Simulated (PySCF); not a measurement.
Gas-phase reaction: C5H6 (cyclopentadiene) + CH2 → 2 C3H4 (propyne)

Energies from PySCF, thermal terms from the rigid-rotor harmonic-oscillator model, ideal gas at 1 bar. Table values come from the NASA 1993 polynomials. † marks an energy on the PBE0/def2-TZVP geometry and frequencies; other levels use their own. CCSD(T) freezes the core. 6-31G* has spherical d functions here. Open shells (unrestricted): CH2 (multiplicity 3); the rest are closed-shell singlets. B3LYP is the form with VWN-RPA correlation. CCSD(T) isn't extrapolated to the basis-set limit. The harmonic model lacks anharmonicity and excited electronic states, which grow with temperature; levels with a mode under 35 cm⁻¹ are left out. The table's entry may be an old estimate for C5H6 (cyclopentadiene), CH2 (not checked at source).

log10 K (1 bar standard state):

| T (K) | table | B3LYP/def2-TZVP† | CCSD(T)/def2-SVP† | HF/6-31G* |
|---|---|---|---|---|
| 1200 | 8.3 | 8.4 | 6.8 | 2.7 |
| 1400 | 7.3 | 7.4 | 6.0 | 2.5 |
| 1800 | 6.0 | 6.1 | 5.0 | 2.2 |
| 2000 | 5.5 | 5.6 | 4.6 | 2.1 |
| 2500 | 4.7 | 4.7 | 4.0 | 1.9 |
Ten kJ in ΔG° is worth 0.44 decades in K at 1200 K and 0.21 at 2500 K.
